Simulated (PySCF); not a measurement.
Geometries of 2 isomers of C4H2ClF, from PySCF, PBE0-D3(BJ)/def2-SVP geometry optimisation, gas phase. One conformer each, no zero-point energy, no frequencies.

**Question.** Which is lower in electronic energy at this level?
A.
```xyz
8
angstrom
C      2.160    0.119    0.220
C      0.994   -0.206    0.307
C     -0.357   -0.612    0.405
C     -1.400    0.230    0.472
F     -2.635   -0.217    0.550
Cl    -1.301    1.931    0.463
H      3.191    0.409    0.136
H     -0.598   -1.679    0.424
```
B.
```xyz
8
angstrom
C      2.143    0.111    0.447
C      0.946    0.191    0.266
C     -0.447    0.296    0.035
Cl    -0.978    1.422   -1.176
C     -1.374   -0.420    0.693
F     -1.040   -1.292    1.623
H      3.201    0.039    0.618
H     -2.448   -0.333    0.510
```

**Answer.** A. That is `C#C/C=C(/F)Cl`, 4.7 kcal/mol below the other.

| SMILES | atoms numbered as above | E (Eh) | relative (kcal/mol) | relative (kJ/mol) | dipole (D) |
| --- | --- | --- | --- | --- | --- |
| C#C/C=C(/F)Cl | [CH:1]#[C:2]/[CH:3]=[C:4](/[F:5])[Cl:6] | -712.80855 | 0.0 | 0.0 | 0.63 |
| C#C/C(Cl)=C\F | [CH:1]#[C:2]/[C:3]([Cl:4])=[CH:5]\[F:6] | -712.80099 | 4.7 | 19.8 | 0.28 |

Of two timed runs behind this (PBE0-D3(BJ)/def2-SVP geometry optimisation; inputs of 8 atoms), the shorter needed 20 s of wall time and the longer 22 s, on one thread of Arm Neoverse V2 (where recorded). Some hosts were shared with other jobs, which can slow a run.
